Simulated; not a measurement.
Reaction (ligand exchange at a P–S bond): `PS` + `N=C=O` → `O=C=NP` + H₂S

Isolated molecules relaxed with PBE0-D4/def2-TZVP; ΔE leaves out vibrations. CBS: MP2 limit from def2 TZ/QZ plus the TZ coupled-cluster correction, frozen cores. This one scheme is used for every species. Functionals use def2-TZVPP. One conformer a species, not always the lowest.

CCSD(T)/CBS gives +0.17 eV.

(1) Another level gave +0.10 eV. Which?
A. HF/def2-TZVPP
B. RPA@PBE/def2-TZVPP
C. BLYP-D4/def2-TZVPP
D. r2SCANh/def2-TZVPP

Largest T1 diagnostic among the species: 0.018.

## Answers

(1) B. RPA@PBE/def2-TZVPP 0.10, BLYP-D4 0.15, r2SCANh 0.20, HF/def2-TZVPP 0.02 eV.

Leaving LDA and LC-ωPBE aside and taking each functional with its dispersion term where it has one, the values, not all of them listed here, spread over 0.15 eV, from CAM-B3LYP-D4 to revPBE-D4. LDA lies −0.04 eV from PBE without D4. At CCSD(T), def2-SVP lies −0.15 eV from the extrapolated value and def2-TZVPP −0.04 eV. In def2-TZVPP, CCSD(T) changes the Hartree–Fock value by +0.10 eV (the triples alone add +0.02 eV) and MP2 changes it by +0.10 eV.

CCSD(T)/CBS has its own doubt, a few kJ/mol and more with outer-core shells, so smaller differences from it don't rank the levels.

Wall-clock times of runs on species here (3 to 6 atoms): CCSD(T)/def2-SVP single point (4 runs), 0.15 to 1.4 s each; PBE0-D4/def2-TZVP vibrational analysis (4 runs), 2.9 to 57 s each. They ran on 2 threads of Arm Neoverse V1 (where recorded). Some hosts were shared, so the times are rough. The program was a development build.
